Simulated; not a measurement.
Input:

Input:
```yaml
crystal:
  periodic: [false, false, false]
  atoms:
    - {symbol: C, position_ang: [0.00940108, 0.00315426, 0.10262029]}
    - {symbol: H, position_ang: [-0.01915108, 0.98625848, -0.33929582]}
    - {symbol: H, position_ang: [-0.03725541, -1.00518403, -0.27642595]}
basis:
  gaussian:
    orbitals: def2-TZVPD
hamiltonian:
  xc: {name: BHLYP}
total_charge: -1
magnetization: {spin_polarized: true, initial_magnetization: 1}
```

Problem. Which total energy does the run end on?

Solution. -39.13474 Eh (BHLYP/def2-TZVPD). The basis has 55 functions.

This state (charge -1, doublet) is run at the relaxed geometry of the species with charge 0 and multiplicity 3.
